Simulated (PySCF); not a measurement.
Molecule: C$_{2}$H$_{5}$F, net charge 0, singlet state. SMILES: CCF
Geometry from a B3LYP-D3(BJ)/def2-TZVP (unnamed code) optimisation:
```
C
H 1 1.0924
H 1 1.0924 2 108.97
F 1 1.3997 2 107.10 3 115.53
C 1 1.5091 2 111.78 3 -124.04
H 5 1.0906 1 110.73 2 -58.47
H 5 1.0906 6 108.67 1 121.82
H 5 1.0924 6 108.40 7 117.62
```
Charge 0, spin multiplicity 1.

Dispersion corrections to the total energy (kcal/mol) from the dftd3 and dftd4 libraries through PySCF: D3(BJ) without and D4 with the three-body term, each with the damping fitted for the functional named.

| functional | D3(BJ) | D4 |
|---|---|---|
| PBE0 | -1.76 | -1.52 |
| TPSS | -2.63 | -2.53 |
| PBE | -2.18 | -1.86 |
| revPBE | ? | -7.47 |
| B3LYP | -3.60 | ? |
| HSE06 | -1.18 | -1.38 |
| CAM-B3LYP | ? | -1.48 |

### Question
Complete the blanks.

### Answer

- revPBE, D3(BJ): -6.01
- B3LYP, D4: -2.96
- CAM-B3LYP, D3(BJ): -1.44
